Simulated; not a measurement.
bcc Cs was calculated with HSE06 (plane waves, PAW).

A relaxed, unreconstructed slab of the (111) face has 6 atoms, two equal faces of 67.809 Å² each and an energy of -34053.5607 eV. A bulk cell of 3 atoms with the same orientation and in-plane k mesh has -17027.1099 eV. Energies are extrapolated to zero smearing.

Run with plane-wave cutoff 500 eV, 4×4×1 k mesh (along the axes of the cell as run), Fermi–Dirac smearing 0.1 eV, scalar-relativistic PAW data made under PBE.

Worked out: γ = (E_slab − N E_bulk per atom)/2A = [-34053.5607 − 6 × (-17027.1099/3)]/(2 × 67.809) = 0.0049 eV/Å². With 16.022 J/m² per eV/Å² this is 0.08 J/m², or 0.33 eV per surface cell and face.

Note: exact exchange on metals is sensitive to the k mesh and can open a false gap; the run warned that the count of filled bands differs between k points; the run warned that its SCF threshold was loose for the stress; the run warned of electron density left in the vacuum; the run warned that its exchange threshold was loose for the stress.
